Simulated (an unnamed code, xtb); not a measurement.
Species: BH3, charge 0, multiplicity 1. SMILES: B
Structure (B3LYP-D3(BJ)/def2-TZVP (unnamed code) minimum search):
```
B
H 1 1.1893
H 1 1.1893 2 120.00
H 1 1.1893 2 120.00 3 180.00
```

Harmonic wavenumbers from GFN2-xTB (xtb, at its own minimum), cm⁻¹: 884, 1165, 1166, 2658, 2730, 2732.

Question: Give the harmonic wavenumbers at B3LYP-D3(BJ)/def2-TZVP (unnamed code, finite differences of forces, unscaled).

Answer: 1162, 1203, 1203, 2566, 2696, 2696 cm⁻¹. Zero-point energy 16.5 kcal/mol.

Question: From these and the geometry, give the ideal-gas thermochemistry at 298.15 K and 1 atm (rigid rotor, harmonic oscillator).

Answer: Point group D3h, rotational symmetry number 6. Rotational constants 236.3, 236.3, 118.1 GHz. S(trans) 33.82, S(rot) 10.99, S(vib) 0.13, S(elec, spin only) 0.00, S 44.9 cal/(mol K). H(298) - H(0) 2.40 kcal/mol; G - E(el) 5.5 kcal/mol. Tabulated S at 1 bar: 45.0 cal/(mol K) (CRC Handbook, as tabulated in the package chemicals).
